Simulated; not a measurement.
Input file for C4H8F2 (`C[C@@H](F)[C@@H](C)F`):

```yaml
crystal:
  periodic: [false, false, false]
  atoms:
    - {symbol: C, position_ang: [-1.715987, 0.896963, -0.046666]}
    - {symbol: C, position_ang: [-0.219321, 0.727093, -0.047921]}
    - {symbol: F, position_ang: [0.298147, 1.315417, 1.098986]}
    - {symbol: C, position_ang: [0.230524, -0.718462, -0.121031]}
    - {symbol: C, position_ang: [1.712022, -0.903219, 0.078710]}
    - {symbol: F, position_ang: [-0.445795, -1.462689, 0.837102]}
    - {symbol: H, position_ang: [-2.154544, 0.377728, 0.805657]}
    - {symbol: H, position_ang: [-1.971844, 1.955640, 0.009597]}
    - {symbol: H, position_ang: [-2.144507, 0.485328, -0.963378]}
    - {symbol: H, position_ang: [0.230362, 1.251971, -0.900545]}
    - {symbol: H, position_ang: [-0.081035, -1.107782, -1.098804]}
    - {symbol: H, position_ang: [2.268005, -0.366378, -0.693375]}
    - {symbol: H, position_ang: [2.012640, -0.519445, 1.053766]}
    - {symbol: H, position_ang: [1.968335, -1.961463, 0.016701]}
basis:
  gaussian: {orbitals: def2-TZVPP}
correlation: {method: ccsd_t}
output: {orbitals: {seedname: orbitals}}
```

```sh
$ dft run in.yaml --threads 4 --pin off --events-out ev --progress --plain --max-ram 11315MiB
```

The program prints (abridged):

```
Functional definition: HF
1791 factors; integrals over basis functions are off by at most 1.1e-3 eV
mean field evaluation 1: about -9660.2225 eV, gradient 4.0e1 eV
mean field evaluation 2: about -9660.4710 eV, gradient 4.0e1 eV
mean field evaluation 4: about -9664.3135 eV, gradient 5.0e0 eV
mean field evaluation 8: about -9664.3778 eV, gradient 2.4e-1 eV
mean field -9664.37806012 eV, -355.1593429588 hartree, gradient 7.8e-6 eV, S^2 0.000000; 0 other end points of the search recorded, 0 dependent functions left out
6 core orbitals not correlated: weight in the atoms' cores, before any rotation towards them, 1.000 or more for the frozen orbitals, at most 0.000 for the correlated occupied ones
reference -9664.37806012 eV, -355.1593429588 hartree; 19, 19 occupied and 273, 273 virtual orbitals, 1791 factors
second order -32.34857114 eV of doubles, -0.00000000 eV of singles
cycle   1  -32.71994777 eV  change   -3.7e-1 eV  update   1.1e-1
cycle   2  -33.39935305 eV  change   -6.8e-1 eV  update   3.1e-2
cycle   3  -33.55670897 eV  change   -1.6e-1 eV  update   1.5e-2
cycle   4  -33.54637706 eV  change    1.0e-2 eV  update   2.8e-3
cycle   5  -33.54531518 eV  change    1.1e-3 eV  update   1.1e-3
cycle   6  -33.54610542 eV  change   -7.9e-4 eV  update   2.9e-4
cycle   7  -33.54607213 eV  change    3.3e-5 eV  update   1.0e-4
cycle   8  -33.54600649 eV  change    6.6e-5 eV  update   3.3e-5
cycle   9  -33.54600230 eV  change    4.2e-6 eV  update   1.3e-5
perturbative correction -1.16425996 eV, -0.0427857643 hartree
Total energy: -9699.08832239 eV, -356.4349215695 hartree
```

Run time 12 min (4 threads of an AMD EPYC 7R32 on a shared host); peak host memory 4.4 GiB.

The correlation energy is -34.710 eV, 3.4 % of it from (T); the T1 diagnostic reads 0.0104.
